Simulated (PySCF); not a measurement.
Order these species by their calculated properties.

Each SMILES stands for a single optimised conformer of the isolated species, non-relativistic unless stated; the electronic structure was computed with PySCF and density fitting.

Dipoles, sizes and rotational constants follow the conformer. The torsions of the flexible species, by atom-mapped SMILES:
- `[OH:1][CH2:2][C:3]1=[CH:4][CH2:5][CH2:6][CH:7]=[CH:8]1`: O1–C2–C3–C4 123°, H–O1–C2–C3 -55°
- `[CH3:1][O:2][c:3]1[n:4][cH:5][cH:6][p:7][c:8]1[F:9]`: C1–O2–C3–N4 -1°
- `[CH3:1][CH2:2][CH2:3][O:4][C:5]([CH3:6])=[O:7]`: C1–C2–C3–O4 178°, C2–C3–O4–C5 84°, C3–O4–C5–C6 179°
- `[CH3:1][C:2](=[O:3])[O:4][CH:5]([CH3:6])[CH3:7]`: C1–C2–O4–C5 179°, C2–O4–C5–C6 155°
- `[CH2:1]=[CH:2][CH2:3][C:4](=[CH2:5])[C:6]([CH3:7])=[O:8]`: C1–C2–C3–C4 -130°, C2–C3–C4–C5 -103°, C3–C4–C6–C7 7°
- `[CH3:1][C:2]([CH3:3])([CH2:4][F:5])[O:6][CH2:7][F:8]`: C1–C2–C4–F5 -58°, C1–C2–O6–C7 -178°, C2–O6–C7–F8 78°
- `[CH2:1]=[CH:2][CH:3]([O:4][CH3:5])[O:6][CH3:7]`: C1–C2–C3–O4 107°, C2–C3–O4–C5 -73°, C2–C3–O6–C7 175°

The conformers of `ClC1=CCCCO1` and `O=C1[C@H]2CC[C@@H]1CC2` aren't listed.

(1) Rank by electronic spatial extent ⟨r²⟩ about the centre of nuclear charge, highest first (wB97X-D/def2-SVPD at GFN2-xTB geometries).
A. `CCCOC(C)=O`
B. `S=C1C=CC=C1`
C. `C(O)C1=CCCC=C1`
D. `CC(=O)OC(C)C`
E. `COC1=NC=CP=C1F`

(2) Give the two extremes of that set in Å².

(3) Rank by lowest triplet excitation (Tamm–Dancoff), lowest first (TDA PBE0/def2-SVPD at GFN2-xTB geometries).
A. `ClC1=CCCCO1`
B. `CC(C)(CF)OCF`
C. `C(CC(=C)C(C)=O)=C`
D. `C=CC(OC)OC`

(4) Rank by dipole moment, lowest first (wB97X-D/def2-SVPD at GFN2-xTB geometries).
A. `S=C1C=CC=C1`
B. `OCC1=CCCC=C1`
C. `CCCOC(C)=O`
D. `COc1nccpc1F`

(5) Give the two extremes of that set in atomic units.

(6) Rank by lowest singlet excitation, lowest first (TDDFT PBE0/def2-SVPD at GFN2-xTB geometries).
A. `O=C1[C@H]2CC[C@@H]1CC2`
B. `C(OC(C)(CF)C)F`
C. `C1CCOC(=C1)Cl`
D. `C=CCC(=C)C(C)=O`
E. `C=CC(OC)OC`

(7) Rank by HOMO–LUMO gap, highest first (PBE0/def2-SVPD at GFN2-xTB geometries).
A. `O=C1[C@H]2CC[C@@H]1CC2`
B. `C=CC(OC)OC`
C. `CC(C)(CF)OCF`
D. `ClC1=CCCCO1`

(8) Rank by static isotropic polarisability, lowest first (PBE0/def2-SVPD at GFN2-xTB geometries).
A. `CC(C)(CF)OCF`
B. `ClC1=CCCCO1`
C. `C=CC(OC)OC`
D. `C=CCC(=C)C(C)=O`

(9) By how much do the two ends of that ranking differ?

Answers

(1) E (1311 bohr²), C (1057 bohr²), A (1035 bohr²), D (901 bohr²), B (648 bohr²).

(2) `S=C1C=CC=C1`: 182 Å²; `COc1nccpc1F`: 367 Å².

(3) C (3.17 eV), A (4.19 eV), D (4.50 eV), B (7.95 eV).

(4) C (1.91 D), B (2.12 D), D (2.28 D), A (2.59 D).

(5) `CCCOC(C)=O`: 0.75 au; `S=C1C=CC=C1`: 1.02 au.

(6) D (3.66 eV), A (4.33 eV), C (5.85 eV), E (6.27 eV), B (8.07 eV).

(7) C (9.18 eV), B (7.59 eV), D (6.93 eV), A (6.51 eV).

(8) A (67.8 au), C (72.1 au), B (75.0 au), D (86.7 au).

(9) By 18.9 au, between `C=CCC(=C)C(C)=O` and `CC(C)(CF)OCF`.

Wall time of the runs: TDDFT PBE0/def2-SVPD (5 runs, 14 to 18 atoms), 25 s to 1.9 min each; TDDFT wB97X-D/def2-SVPD (5 runs, 10 to 18 atoms), 18 to 58 s each. They ran on one thread of various AMD EPYC, Arm Neoverse and Intel Xeon processors (where recorded). This isn't a like-for-like benchmark. Some hosts were shared with other jobs.
